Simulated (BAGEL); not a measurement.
# C2H3FO2 (SMILES O=CC(O)F): RI-MP2/6-31G(d) (density fitting with qzvpp-jkfit, spherical functions)

What is the energy change on altering one bond length of C2H3FO2 at RI-MP2/6-31G* (density fitting with qzvpp-jkfit, spherical functions)? 

Program for the calculation: BAGEL 1.2.2.

1 further run of the same task is left out (set aside as unsound or not needed).

### 1 The system as given

The species is C2H3FO2 (8 atoms), meant as a singlet with charge 0. As SMILES, `O=CC(O)F`. The coordinates come from a PBE0-D4/def2-TZVP relaxation. This is one conformer, not always the lowest.

Bond lengths: O1–C2 1.198 Å, C2–C3 1.527 Å, C3–O4 1.350 Å, C3–F5 1.392 Å, C2–H6 1.105 Å, C3–H7 1.095 Å, O4–H8 0.970 Å. Angles: O1–C2–C3 120.8°, C2–C3–O4 111.6°, C2–C3–F5 104.0°, O4–C3–F5 112.0°, O1–C2–H6 122.6°, C3–C2–H6 116.5°, C2–C3–H7 112.6°, O4–C3–H7 110.1°, F5–C3–H7 106.3°, C3–O4–H8 107.5°.

### 2 A single-point energy at RI-MP2/6-31G(d) (density fitting with qzvpp-jkfit, spherical functions)

Contents of input.json:

```json
{ "bagel": [

{
  "title": "molecule",
  "basis": "6-31gs.json",
  "df_basis": "qzvpp-jkfit",
  "angstrom": true,
  "geometry": [
    { "atom": "O", "xyz": [      -1.673800,       0.110900,       0.448400 ] },
    { "atom": "C", "xyz": [      -0.838400,       0.291600,      -0.390900 ] },
    { "atom": "C", "xyz": [       0.635600,       0.020900,      -0.098700 ] },
    { "atom": "O", "xyz": [       0.831500,      -0.325400,       1.191700 ] },
    { "atom": "F", "xyz": [       0.966700,      -1.012000,      -0.970700 ] },
    { "atom": "H", "xyz": [      -1.087100,       0.609700,      -1.419300 ] },
    { "atom": "H", "xyz": [       1.280000,       0.865200,      -0.364300 ] },
    { "atom": "H", "xyz": [      -0.022200,      -0.617900,       1.548000 ] }
  ]
},

{
  "title": "hf"
},

{
  "title": "mp2",
  "ncore": 5
}

]}
```

The basis set 6-31G* is read from a file made from the Basis Set Exchange's data (not shown).

Started as:

```
BAGEL_NUM_THREADS=1 BAGEL input.json > input.out
```

Log:

```text
* using 1 threads per process

  ===============================================================
  ===============================================================

  *** Geometry ***

  { "atom" : "O", "xyz" : [     -3.163024,      0.209571,      0.847353 ] },
  { "atom" : "C", "xyz" : [     -1.584346,      0.551044,     -0.738694 ] },
  { "atom" : "C", "xyz" : [      1.201110,      0.039495,     -0.186516 ] },
  { "atom" : "O", "xyz" : [      1.571307,     -0.614917,      2.251987 ] },
  { "atom" : "F", "xyz" : [      1.826798,     -1.912403,     -1.834357 ] },
  { "atom" : "H", "xyz" : [     -2.054321,      1.152166,     -2.682088 ] },
  { "atom" : "H", "xyz" : [      2.418849,      1.634991,     -0.688427 ] },
  { "atom" : "H", "xyz" : [     -0.041952,     -1.167662,      2.925296 ] },

  Number of auxiliary basis functions:      435

  Since a DF basis is specified, we compute 2- and 3-index integrals:
    o Being stored without compression. Storage requirement is 0.020 GB

  Number of basis functions:       76
  Number of electrons      :       40

    * METHOD: MOLECULE                             0.15

  *** RHF ***

  === Nuclear Repulsion ===
   179.5900692650

      * DIIS with orbital gradients will be used.

  === RHF iteration (6-31gs.json) ===
      0       -326.30616708          0.02756758           0.04
      1       -326.46429728          0.02105926           0.04
      2       -326.61509529          0.00228366           0.04
      3       -326.61764036          0.00111482           0.04
      4       -326.61824387          0.00025698           0.03
      5       -326.61832263          0.00011664           0.05
      6       -326.61833842          0.00004717           0.05
      7       -326.61834119          0.00001076           0.05
      8       -326.61834132          0.00000423           0.05
      9       -326.61834135          0.00000251           0.05
     10       -326.61834136          0.00000114           0.05
     11       -326.61834136          0.00000051           0.04
     12       -326.61834136          0.00000023           0.04
     13       -326.61834136          0.00000008           0.04
     14       -326.61834136          0.00000004           0.04
     15       -326.61834136          0.00000002           0.04
     16       -326.61834136          0.00000001           0.04
    * SCF iteration converged.

    * Permanent dipole moment:
           (    0.106572,    -0.648839,     0.484066) a.u.

    * METHOD: HF                                   0.83

  *** RHF ***

  === Nuclear Repulsion ===
   179.5900692650

      * DIIS with orbital gradients will be used.

  === RHF iteration (6-31gs.json) ===
      0       -326.61834136          0.00000000           0.03
    * SCF iteration converged.

    * Permanent dipole moment:
           (    0.106572,    -0.648839,     0.484066) a.u.

  === DF-MP2 calculation ===

    * freezing 5 orbitals
    * 3-index integral transformation done
    * assembly done

      MP2 correlation energy:   -0.7664097806      0.03

      MP2 total energy:       -327.3847511403

    * METHOD: MP2                                  0.12

  ===============================================================
```

It took 1.3 s on 1 thread of Intel Xeon 6975P-C (Granite Rapids), shared host; peak memory 0.098 GiB.

### 3 The distorted shape, same level

Contents of mp2.json:

```json
{ "bagel" : [

{
  "title" : "molecule",
  "basis" : "6-31gs.json",
  "df_basis" : "qzvpp-jkfit",
  "angstrom" : true,
  "geometry" : [
    { "atom" : "O", "xyz" : [   -2.410794,    0.246249,    0.302301 ] },
    { "atom" : "C", "xyz" : [   -1.575394,    0.426949,   -0.536999 ] },
    { "atom" : "C", "xyz" : [    0.635600,    0.020900,   -0.098700 ] },
    { "atom" : "O", "xyz" : [    0.831500,   -0.325400,    1.191700 ] },
    { "atom" : "F", "xyz" : [    0.966700,   -1.012000,   -0.970700 ] },
    { "atom" : "H", "xyz" : [   -1.824094,    0.745049,   -1.565399 ] },
    { "atom" : "H", "xyz" : [    1.280000,    0.865200,   -0.364300 ] },
    { "atom" : "H", "xyz" : [   -0.022200,   -0.617900,    1.548000 ] }
  ]
},
{
  "title" : "hf"
},
{
  "title" : "mp2",
  "ncore" : 5
}

]}
```

The basis set 6-31G* is read from a file made from the Basis Set Exchange's data (not shown).

Started as:

```
BAGEL_NUM_THREADS=1 BAGEL mp2.json > mp2.out
```

Log:

```text
* using 1 threads per process

  ===============================================================
  ===============================================================

  *** Geometry ***

  { "atom" : "O", "xyz" : [     -4.555740,      0.465343,      0.571266 ] },
  { "atom" : "C", "xyz" : [     -2.977063,      0.806817,     -1.014781 ] },
  { "atom" : "C", "xyz" : [      1.201110,      0.039495,     -0.186516 ] },
  { "atom" : "O", "xyz" : [      1.571307,     -0.614917,      2.251987 ] },
  { "atom" : "F", "xyz" : [      1.826798,     -1.912403,     -1.834357 ] },
  { "atom" : "H", "xyz" : [     -3.447038,      1.407939,     -2.958175 ] },
  { "atom" : "H", "xyz" : [      2.418849,      1.634991,     -0.688427 ] },
  { "atom" : "H", "xyz" : [     -0.041952,     -1.167662,      2.925296 ] },

  Number of auxiliary basis functions:      435

  Since a DF basis is specified, we compute 2- and 3-index integrals:
    o Being stored without compression. Storage requirement is 0.020 GB

  Number of basis functions:       76
  Number of electrons      :       40

    * METHOD: MOLECULE                             0.19

  *** RHF ***

  === Nuclear Repulsion ===
   160.7959898542

      * DIIS with orbital gradients will be used.

  === RHF iteration (6-31gs.json) ===
      0       -326.17930551          0.02787898           0.05
      1       -326.31292348          0.02290109           0.05
      2       -326.50010272          0.00282076           0.04
      3       -326.50393425          0.00130876           0.04
      4       -326.50496096          0.00034868           0.04
      5       -326.50511590          0.00015697           0.04
      6       -326.50514743          0.00007030           0.05
      7       -326.50515470          0.00002240           0.04
      8       -326.50515520          0.00000795           0.04
      9       -326.50515526          0.00000352           0.04
     10       -326.50515528          0.00000184           0.05
     11       -326.50515528          0.00000082           0.04
     12       -326.50515528          0.00000043           0.04
     13       -326.50515528          0.00000027           0.05
     14       -326.50515528          0.00000011           0.04
     15       -326.50515528          0.00000004           0.05
     16       -326.50515528          0.00000002           0.04
     17       -326.50515528          0.00000001           0.05
     18       -326.50515528          0.00000000           0.05
    * SCF iteration converged.

    * Permanent dipole moment:
           (    0.076577,    -0.580934,     0.405382) a.u.

    * METHOD: HF                                   1.02

  *** RHF ***

  === Nuclear Repulsion ===
   160.7959898542

      * DIIS with orbital gradients will be used.

  === RHF iteration (6-31gs.json) ===
      0       -326.50515528          0.00000000           0.04
    * SCF iteration converged.

    * Permanent dipole moment:
           (    0.076577,    -0.580934,     0.405381) a.u.

  === DF-MP2 calculation ===

    * freezing 5 orbitals
    * 3-index integral transformation done
    * assembly done

      MP2 correlation energy:   -0.7900108262      0.04

      MP2 total energy:       -327.2951661085

    * METHOD: MP2                                  0.14

  ===============================================================
```

Run time: 1.6 s. Hardware: 1 thread of Intel Xeon 6975P-C (Granite Rapids), shared host; peak memory 0.097 GiB.

### 4 Outcome

At RI-MP2/6-31G* (density fitting with qzvpp-jkfit, spherical functions), 5 core orbitals frozen:

```
                                                         quantity          value
                                        first shape: total energy  -327.38475 Eh
         first shape: correlation energy (5 core orbitals frozen)     -766.4 mEh
                                    distorted shape: total energy  -327.29517 Eh
     distorted shape: correlation energy (5 core orbitals frozen)     -790.0 mEh
energy change with the C2–C3 bond stretched from 1.527 to 2.290 Å       2.438 eV
```

What this shows: One bond (distorted shape) is far stretched, which a spin-restricted single reference describes badly; perturbation theory on it can break down and give far too much correlation. With the C2–C3 bond stretched from 1.527 to 2.290 Å the energy rises by 2.44 eV (235 kJ/mol). The first shape isn't relaxed at this level, so the change isn't measured from a minimum. A restricted reference can't describe the breaking bond well at this length.
